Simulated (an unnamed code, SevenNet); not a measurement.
## Se (R-3, No. 148): c axis length by level of theory

No measured value is used here.

```tsv
level (code)	value (Å)
SevenNet-l3i5 (SevenNet)	6.733
LDA (unnamed code)	…
PBE (unnamed code)	5.616
PBE-D3(BJ) (unnamed code)	4.440
```

Fill in the missing entries.


- LDA (unnamed code), value (Å): 4.376

SevenNet-l3i5: the cell moved over 20 % in volume from its start. LDA, PBE: the cell comes from a level without a dispersion term, which matters for the spacing of layers, chains or molecules. The unnamed code's density-functional and Hartree–Fock values are scalar-relativistic unless marked +SOC, with PAW data made under PBE.

Machine-learned potentials (SevenNet-l3i5) are trained on DFT data, which may include these solids.
